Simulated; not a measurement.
Two isomers of C3H6FNO: A = `C=NC(C)(O)F`, B = `CN1COC1F`.

Program: an electronic-structure code. Geometries: PBE0-D4/def2-TZVP. ΔE: electronic, gas phase. CBS: MP2 limit from def2 TZ/QZ plus the TZ coupled-cluster correction, frozen cores. Functionals use def2-TZVPP. B3LYP here is the variant with VWN-RPA as its local correlation; programs differ in this. One conformer a species, not always the lowest.

A:

```xyz
12

C    -0.7619    1.3880    1.3008
N    -0.6680    0.1793    0.9666
C    -0.2074   -0.1515   -0.3446
C     1.0993   -0.9090   -0.2666
O    -1.2244   -0.8583   -0.9415
F     0.0356    0.9858   -1.1292
H    -1.1072    1.6179    2.3077
H    -0.5185    2.2209    0.6375
H     1.4263   -1.1814   -1.2725
H     0.9590   -1.8089    0.3304
H     1.8672   -0.2872    0.1934
H    -0.9000   -1.1955   -1.7820
```

B:

Z-matrix (Å, degrees):
```
C
N 1 1.440
H 1 1.092 2 109.0
H 1 1.091 2 109.4 3 -117.3
H 1 1.098 2 113.5 3 121.5
C 2 1.454 1 121.1 3 -71.2
C 2 1.434 1 121.2 3 -177.7
O 6 1.434 2 90.0 1 -134.7
H 6 1.093 2 115.3 1 110.9
H 6 1.100 2 115.2 1 -20.1
F 7 1.379 2 113.9 1 20.2
H 7 1.094 2 118.5 1 -105.0
```

**Question.** Which isomer does CCSD(T)/CBS put lower? Give the gap. (An estimate is asked.)

**Answer.** Computed: A, by 87.5 kJ/mol.

**Question.** Give E(B) − E(A) in kJ/mol with ωB97M-V, PBE0-D4, PBE-D4, MP2/def2-TZVPP, B3LYP, HF/def2-TZVPP, B3LYP-D4. (Estimate.)

**Answer.** The calculation gave: ωB97M-V 80.0, PBE0-D4 67.4, PBE-D4 72.4, MP2/def2-TZVPP 83.8, B3LYP 86.6, HF/def2-TZVPP 85.1, B3LYP-D4 86.3. None reverses the order clearly.

Largest T1 diagnostic: 0.012.

From PBE to PBE0 (25 % exact exchange), in def2-TZVPP and without D4, E(B) − E(A) moves by −5.1 kJ/mol.

Wall-clock times of runs on species here (12 atoms): PBE-D4/def2-TZVPP single point (2 runs), 1.9 to 2.3 s each; PBE0-D4/def2-TZVPP single point (2 runs), 2.4 to 2.5 s each; B97M-V/def2-TZVPP single point, 6 s; wB97M-V/def2-TZVPP single point (2 runs), 7 to 7.5 s each; PBE0-D4/def2-TZVP vibrational analysis, 2.4 min; CCSD(T)/def2-TZVPP single point (2 runs), 2.7 to 2.8 min each. They ran on 4 threads of Intel Xeon Platinum 8488C (where recorded). Some hosts were shared, so the times are rough. The program was a development build.
